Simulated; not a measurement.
# C5H10S: molecular dynamics, part 2 of 3

Aim: follow the molecule's vibrations and see whether its bonds hold. The start is relaxed first. Runs: 166 steps of 0.5 fs under a Langevin thermostat at 500 K; 166 steps of 0.5 fs under a Langevin thermostat at 700 K; 120 steps of 2 fs at constant energy, with velocities drawn for 500 K. SMILES of the start: CC1SC1(C)C.

RKS B3LYP/STO-3G.

### 6 Snapshots as a file

Positions (Å) and forces (eV/Å):

```xyz
16
time_fs=14.0 T=398 dE=0.9799
C     0.627    0.844    1.882    1.057   -3.240    1.706
C     1.049    0.102    0.529   -1.190    0.438    1.154
S     1.021   -1.727    0.396    1.563   -0.449    0.830
C     0.038   -0.524   -0.436   -3.190    0.743   -0.160
C     0.206   -0.290   -1.949    1.882   -0.464    0.517
C    -1.514   -0.455   -0.022    1.882    0.914   -2.594
H     0.182    1.834    1.616    0.433   -0.367    0.690
H    -0.099    0.162    2.554    1.542    2.019   -1.902
H     1.655    0.855    2.489   -2.633    0.883   -1.215
H     1.795    0.753    0.069    0.822   -0.472   -0.498
H    -0.242   -1.060   -2.592    0.217   -0.243    0.141
H    -0.290    0.624   -2.133   -0.930    1.822   -0.814
H     1.295   -0.128   -2.154   -0.769   -0.418   -0.324
H    -2.092   -1.098   -0.652   -0.446   -1.312   -0.690
H    -1.967    0.520   -0.222    0.334    0.611    0.520
H    -1.600   -0.769    0.966   -0.571   -0.466    2.639
16
time_fs=27.5 T=381 dE=0.8894
C     0.709    0.812    1.801   -2.087   -1.361    3.035
C     1.051    0.088    0.529    1.102    2.317   -2.499
S     1.016   -1.710    0.393    1.350   -1.012    0.779
C     0.001   -0.516   -0.442   -1.295    0.048    0.746
C     0.228   -0.289   -1.930    1.689    3.212   -0.788
C    -1.494   -0.438   -0.024    0.068    2.893   -1.127
H     0.335    1.867    1.900    0.215   -0.777   -1.225
H    -0.036    0.128    2.298    0.222    1.071    0.061
H     1.568    0.747    2.461    0.794    0.168    0.390
H     1.850    0.740    0.033   -0.568   -1.634   -0.009
H    -0.173   -1.037   -2.613    0.411   -0.982   -0.058
H    -0.351    0.639   -2.229    0.772   -0.606    0.349
H     1.371   -0.033   -2.056   -2.518   -0.985   -0.411
H    -2.141   -1.057   -0.624   -0.342   -0.996   -0.400
H    -1.809    0.620   -0.281    0.097   -0.939    0.432
H    -1.694   -0.573    1.029    0.088   -0.420    0.725
16
time_fs=41.5 T=588 dE=0.7749
C     0.793    0.836    1.827   -1.813   -3.124   -0.517
C     1.064    0.121    0.459   -0.509   -1.551    1.780
S     1.010   -1.757    0.400    0.408    0.948    0.367
C    -0.024   -0.505   -0.415   -0.990   -0.883    0.269
C     0.220   -0.339   -1.933   -3.012    0.378   -0.222
C    -1.544   -0.410   -0.023   -0.864   -1.393    1.369
H     0.549    1.867    1.633   -0.764    0.981    0.177
H    -0.021    0.203    2.363    1.223    1.855   -0.718
H     1.686    0.802    2.425    0.960   -0.023    0.665
H     1.923    0.546   -0.022    0.841    0.503   -0.982
H    -0.107   -1.169   -2.590    0.000   -0.279    0.659
H    -0.433    0.525   -2.258    1.455   -0.283   -0.027
H     1.270   -0.248   -2.023    1.701    0.891   -0.930
H    -2.165   -1.034   -0.745    0.736    0.585    0.959
H    -1.812    0.624   -0.175   -0.617    1.006   -0.131
H    -1.865   -0.680    1.093    1.245    0.391   -2.716
16
time_fs=55.5 T=418 dE=0.7528
C     0.794    0.845    1.816    0.849    0.960   -0.297
C     1.038    0.098    0.498    0.432   -0.633   -0.457
S     1.011   -1.784    0.384    0.569    1.155    0.711
C    -0.056   -0.529   -0.367    0.654   -1.050   -2.364
C     0.207   -0.377   -1.925   -0.489    1.877   -0.593
C    -1.557   -0.440   -0.031    1.247   -2.937    0.959
H     0.383    1.878    1.636    0.086   -0.864    0.011
H     0.098    0.268    2.425    0.055    0.057    0.816
H     1.824    1.008    2.256   -1.291   -0.429    0.311
H     1.846    0.642   -0.043   -0.292   -0.673   -0.208
H    -0.014   -1.221   -2.579   -0.992   -0.656    0.334
H    -0.300    0.542   -2.356    0.095   -1.065    0.609
H     1.249   -0.213   -2.170    1.052    0.259    0.581
H    -2.169   -1.064   -0.714    0.194    0.444    0.127
H    -1.667    0.582   -0.176   -1.887    2.869    0.025
H    -1.708   -0.797    1.016   -0.280    0.686   -0.564
16
time_fs=69.0 T=315 dE=0.6621
C     0.804    0.786    1.814    0.660    1.433    0.748
C     1.103    0.110    0.465   -0.862   -2.000    0.008
S     1.014   -1.741    0.391    1.249   -0.220    0.580
C    -0.023   -0.545   -0.419   -0.086    1.016    1.134
C     0.232   -0.387   -1.928   -1.817    1.632   -0.603
C    -1.545   -0.419    0.015    2.375    0.232   -0.595
H     0.402    1.796    1.529   -0.428   -0.698    0.854
H     0.193    0.217    2.576    0.000    0.555   -1.350
H     1.746    1.027    2.372   -0.267   -0.345   -0.598
H     1.886    0.613   -0.136   -0.018   -0.157    0.322
H    -0.205   -1.313   -2.346    0.537    0.311   -0.868
H    -0.412    0.519   -2.277    1.329   -1.625    0.198
H     1.314   -0.206   -2.184   -1.034   -0.491    0.144
H    -2.169   -0.914   -0.705   -0.739   -0.926   -0.426
H    -1.731    0.623   -0.087   -0.799    1.700    0.108
H    -1.726   -0.716    1.043   -0.100   -0.417    0.342
16
time_fs=83.0 T=326 dE=0.7583
C     0.856    0.786    1.834   -0.447    0.203    0.394
C     1.135    0.131    0.458    1.340    0.301    0.082
S     1.013   -1.727    0.427    1.170    0.112    0.547
C     0.015   -0.491   -0.392   -2.565   -0.319   -1.033
C     0.224   -0.436   -1.935    2.195    2.020   -1.954
C    -1.565   -0.428    0.003    0.290   -0.438   -2.365
H     0.241    1.711    1.756    0.312   -0.266   -0.186
H     0.241    0.037    2.372    0.397    0.489    0.567
H     1.804    1.062    2.391   -0.988   -0.652   -0.568
H     2.011    0.670   -0.049   -1.264   -1.129    0.127
H    -0.178   -1.233   -2.592   -0.179   -0.388    0.918
H    -0.216    0.508   -2.367    0.239   -0.552    0.562
H     1.365   -0.364   -2.199   -2.227   -0.269    0.745
H    -2.215   -1.057   -0.704    1.482    0.085    1.043
H    -1.984    0.562   -0.246    0.346    0.465    0.895
H    -1.741   -0.764    1.030   -0.100    0.338    0.225
```

On run 1: Against a set 500 K the second half averages 469 K with a spread of 93 K. A friction of 0.5 per fs wipes out velocities within 2 fs: the temperature is held, but the motion is overdamped and says nothing of rates. No bond forms or breaks.

### 7 Run 2

166 steps of 0.5 fs under a Langevin thermostat at 700 K, starting from the last frame of an earlier run, with new velocities.

Input file input.yaml:

```yaml
crystal:
  periodic: [false, false, false]
  atoms:
    - { symbol: C, position_ang: [0.856382, 0.785693, 1.834068] }
    - { symbol: C, position_ang: [1.13484, 0.130464, 0.457882] }
    - { symbol: S, position_ang: [1.012832, -1.727079, 0.427513] }
    - { symbol: C, position_ang: [0.015363, -0.49117, -0.392002] }
    - { symbol: C, position_ang: [0.224014, -0.436381, -1.934789] }
    - { symbol: C, position_ang: [-1.564954, -0.427555, 0.002823] }
    - { symbol: H, position_ang: [0.240614, 1.711442, 1.756503] }
    - { symbol: H, position_ang: [0.241207, 0.036741, 2.371858] }
    - { symbol: H, position_ang: [1.80394, 1.061857, 2.391355] }
    - { symbol: H, position_ang: [2.011415, 0.669934, -0.049304] }
    - { symbol: H, position_ang: [-0.177641, -1.232757, -2.591682] }
    - { symbol: H, position_ang: [-0.21634, 0.507623, -2.367331] }
    - { symbol: H, position_ang: [1.365341, -0.363921, -2.199219] }
    - { symbol: H, position_ang: [-2.214811, -1.057234, -0.704163] }
    - { symbol: H, position_ang: [-1.983699, 0.561636, -0.245632] }
    - { symbol: H, position_ang: [-1.741052, -0.763611, 1.030478] }
basis:
  gaussian: { orbitals: STO-3G }
hamiltonian:
  xc: b3lyp
md:
  timestep: 0.5
  n_steps: 166
  ensemble: nvt_langevin
  temperature: 700.0
  initial_velocities: maxwell_boltzmann
  seed: 364801
  friction: 0.001
scf:
  lower_state_search: "off"
```

Run with:

```bash
$ dft run input.yaml --threads 1 --pin off --max-ram 2048MiB --backend cpu --events-out ev --progress --plain --runs-dir out
```

Standard output, shortened:

```text
Warning: RAYON_NUM_THREADS=1 ignored (pool sized by the plan → 1); use --threads N
[...]
Functional definition: B3LYP
[...]
655 factors; integrals over basis functions are off by at most 1.2e-5 eV
[...]
mean field -15998.94042512 eV, -587.9502161517 hartree, gradient 2.4e-6 eV, S^2 0.000000; 0 other end points of the search recorded, 0 dependent functions left out
[...]
reference -15998.94064412 eV, -587.9502242000 hartree; 28, 28 occupied and 16, 16 virtual orbitals, 655 factors
[...]
md step    40: t =    20.00 fs  T =   578.7 K  F+E_penalty+E_count = -15998.75128555 eV  E_kin = 1.196827 eV  (18 SCF iters)
[...]
md step    60: t =    30.00 fs  T =   654.1 K  F+E_penalty+E_count = -15998.89704845 eV  E_kin = 1.352686 eV  (18 SCF iters)
[...]
md step    79: t =    39.50 fs  T =   526.4 K  F+E_penalty+E_count = -15998.57264509 eV  E_kin = 1.088620 eV  (19 SCF iters)
md step    80: t =    40.00 fs  T =   516.9 K  F+E_penalty+E_count = -15998.59248524 eV  E_kin = 1.069117 eV  (19 SCF iters)
```

### 8 More of the same log: dynamics from the last frame of an earlier run

Output, continued, shortened:

```text
md step    81: t =    40.50 fs  T =   524.2 K  F+E_penalty+E_count = -15998.58951949 eV  E_kin = 1.084112 eV  (19 SCF iters)
[...]
md step   102: t =    51.00 fs  T =   618.6 K  F+E_penalty+E_count = -15998.80248309 eV  E_kin = 1.279313 eV  (19 SCF iters)
[...]
md step   123: t =    61.50 fs  T =   518.4 K  F+E_penalty+E_count = -15998.63409383 eV  E_kin = 1.072074 eV  (19 SCF iters)
[...]
Atom 13 at    -1.980115    -0.270655    -0.974973 Å, force    -0.597897    -0.654819    -0.842804 eV/Å
Atom 14 at    -1.620122     1.038301     0.085845 Å, force     0.306969     0.221510     0.376569 eV/Å
Atom 15 at    -1.559260    -0.651215     0.694845 Å, force    -1.070069    -0.709148     1.223176 eV/Å
Dipole moment:    -0.060434     0.189630    -0.026295 e Å
Checks for a lower state left out: stability, starts, cluster_reference, orbital_swaps, neighbouring_geometries, increment
```

It took 7.5 min on 1 thread of an Arm CPU, shared host; peak memory 0.1 GiB.

### 9 The trajectory

The trajectory, every 12 steps (energies from step 0):

```csv
time (fs),T (K),potential energy change (meV/atom)
0.0,656,0.0
6.0,610,3.3
12.0,589,7.9
18.0,533,19.7
24.0,493,20.3
30.0,654,2.7
36.0,515,24.0
42.0,516,24.6
48.0,588,13.0
54.0,678,0.8
60.0,530,19.9
66.0,603,8.2
72.0,518,20.8
78.0,582,15.0
83.0,626,9.2
```

time (fs), T (K) and a bar:
```
      0.0        656 #########################
      3.5        565 ###########
      7.0        516 ###
     11.0        620 ####################
     14.5        685 ##############################
     18.0        533 ######
     21.5        506 ##
     25.5        565 ###########
     29.0        585 ##############
     32.5        561 ##########
     36.0        515 ###
     39.5        526 #####
     43.5        581 ##############
     47.0        552 #########
     50.5        622 ####################
     54.0        678 #############################
     57.5        583 ##############
     61.5        518 ####
     65.0        659 ##########################
     68.5        627 #####################
     72.0        518 ####
     76.0        542 #######
     79.5        495 
     83.0        626 #####################
```

### 10 Positions and forces

Extended XYZ, with forces in eV/Å:

```xyz
16
time_fs=14.0 T=640 dE=0.0400
C     0.839    0.666    1.934   -1.964    1.504   -1.016
C     1.152    0.041    0.537   -2.456   -0.918    0.711
S     0.991   -1.751    0.435    0.280   -0.735   -0.627
C     0.015   -0.476   -0.435    2.061    0.548    0.718
C     0.210   -0.282   -1.947   -1.220   -0.493   -0.083
C    -1.456   -0.355   -0.162    0.097    0.701    2.553
H     0.271    1.657    1.806    1.144   -1.246    0.359
H     0.250    0.055    2.630   -0.660   -0.559   -0.682
H     1.728    0.785    2.503    1.766    0.901    0.429
H     1.954    0.474   -0.025    1.220    0.748   -0.241
H    -0.384   -1.089   -2.409    0.821   -0.175   -0.524
H    -0.191    0.624   -2.385   -0.822    0.973    0.515
H     1.224   -0.222   -2.236    2.009   -0.894   -0.582
H    -1.930   -0.775   -0.995   -1.620   -0.681   -1.813
H    -1.701    0.710   -0.052   -0.515   -0.070    0.071
H    -1.756   -0.943    0.718   -0.140    0.397    0.211
16
time_fs=27.5 T=486 dE=0.3375
C     0.810    0.604    1.986    3.184   -2.398    1.318
C     1.088   -0.022    0.632    1.653   -0.043   -1.625
S     0.975   -1.823    0.425   -0.494    0.137   -0.585
C     0.100   -0.455   -0.468   -1.411   -0.506    0.233
C     0.283   -0.153   -2.018    2.194    0.100    1.882
C    -1.473   -0.238   -0.223   -1.091   -0.814   -0.167
H     0.467    1.581    1.911   -1.242    2.753   -0.121
H     0.134   -0.046    2.542   -0.316    0.172    0.551
H     1.858    0.644    2.507   -2.341   -0.115   -0.607
H     2.047    0.386    0.233   -0.496   -0.057   -0.080
H    -0.325   -0.906   -2.525   -0.362    0.281   -0.611
H    -0.144    0.875   -1.980    0.367   -0.347   -1.592
H     1.372   -0.230   -2.408   -1.896    0.503    0.784
H    -2.083   -0.495   -1.198    1.322    0.903    2.160
H    -1.738    0.767    0.203    0.486   -0.179   -1.137
H    -1.881   -0.887    0.584    0.443   -0.390   -0.403
16
time_fs=41.5 T=520 dE=0.3887
C     0.782    0.541    2.084   -4.104    2.152   -3.682
C     1.126   -0.088    0.614   -0.407    0.907    0.926
S     0.938   -1.887    0.366   -0.535    1.111   -1.104
C     0.029   -0.466   -0.483    1.653    0.615   -0.003
C     0.373   -0.015   -1.984    0.833   -2.490   -1.246
C    -1.447   -0.185   -0.207    0.330    0.476    1.937
H     0.502    1.694    1.993    0.484   -2.597   -0.212
H    -0.143    0.042    2.512    1.413    0.340   -0.131
H     1.615    0.562    2.709    2.205   -0.777    1.815
H     2.045    0.415    0.197   -0.597   -0.601    0.222
H    -0.053   -0.662   -2.814   -0.560    0.253    1.437
H     0.162    1.005   -2.355   -0.009    0.224    1.124
H     1.429   -0.260   -2.156    0.589    0.745    0.246
H    -1.978   -0.133   -1.111   -1.293   -0.805   -2.094
H    -1.533    0.856    0.126   -0.038    0.100    0.888
H    -1.920   -0.888    0.503    0.038    0.350   -0.122
16
time_fs=55.5 T=623 dE=0.1083
C     0.711    0.497    1.981    2.113   -2.479    2.995
C     1.085   -0.136    0.671   -0.049   -1.186   -0.851
S     0.872   -1.902    0.255   -0.225   -0.438    0.651
C     0.099   -0.432   -0.459   -0.871    0.238    0.257
C     0.560   -0.025   -1.859   -1.556    3.325    0.816
C    -1.446   -0.093   -0.158    1.177   -0.615   -2.398
H     0.583    1.533    1.887    0.001    2.483   -0.139
H    -0.168    0.104    2.457   -1.337   -0.550   -0.108
H     1.513    0.249    2.788   -1.021    0.924   -1.653
H     2.027    0.217    0.291    1.015    0.692   -0.175
H    -0.114   -0.413   -2.589    0.004   -1.455   -1.405
H     0.252    1.039   -1.885    0.269    0.261   -0.145
H     1.621    0.033   -2.074    0.588   -1.094   -0.184
H    -2.072   -0.154   -1.102    0.834    0.098    0.899
H    -1.526    0.929    0.240   -0.209   -0.221    0.394
H    -1.774   -0.898    0.483   -0.732    0.016    1.048
16
time_fs=69.0 T=604 dE=0.1732
C     0.634    0.438    1.993   -0.808    0.106   -1.361
C     1.140   -0.206    0.660    0.775    0.690    1.452
S     0.795   -1.929    0.172    0.347    0.000    0.248
C     0.101   -0.351   -0.433    0.644   -0.189   -0.256
C     0.633    0.124   -1.802    2.591   -2.008    0.564
C    -1.355   -0.086   -0.137   -3.063    0.515    1.192
H     0.639    1.550    1.771   -0.189   -1.075    0.899
H    -0.387    0.062    2.253    0.595    0.575   -0.250
H     1.276    0.167    2.813    0.844    0.197    0.869
H     2.164    0.236    0.405   -1.353   -0.725   -0.045
H     0.173   -0.552   -2.566    0.054    1.374   -0.301
H     0.643    1.243   -1.935   -0.485   -1.119   -0.334
H     1.727   -0.264   -1.679   -1.731    1.251   -1.182
H    -1.962   -0.202   -1.081    0.438    0.405    0.908
H    -1.473    0.931    0.313   -0.029   -0.050   -1.032
H    -1.892   -0.697    0.677    1.369    0.054   -1.372
16
time_fs=83.0 T=626 dE=0.1471
C     0.595    0.348    2.054    1.981    1.600    0.992
C     1.157   -0.271    0.743   -1.066   -0.146   -0.252
S     0.727   -1.955    0.109   -0.052    0.842    0.552
C     0.150   -0.279   -0.442    1.186   -0.936   -1.017
C     0.793    0.181   -1.814   -3.737    0.971   -0.746
C    -1.372   -0.008   -0.129    1.863    0.954   -1.274
H     0.595    1.477    1.999    0.058   -0.842   -0.563
H    -0.446    0.075    2.087   -0.632   -0.506    1.079
H     1.202    0.194    3.019   -1.145   -0.738   -1.481
H     2.149    0.046    0.428    0.563    0.320    0.232
H     0.293   -0.173   -2.744   -0.876   -0.210    0.790
H     0.670    1.271   -1.877    0.546    0.287    0.041
H     1.768   -0.114   -2.069    2.672   -0.453    0.890
H    -1.980   -0.271   -0.975   -0.598   -0.655   -0.843
H    -1.620    1.038    0.086    0.307    0.222    0.377
H    -1.559   -0.651    0.695   -1.070   -0.709    1.223
```

On run 2: Against a set 700 K the second half averages 582 K with a spread of 50 K; 13 meV/atom has gone into potential energy, and a thermostat that acts over some 1000 fs has not made it up in 83 fs. The bonding pattern survives the run.

(Continued in part 3 of 3.)
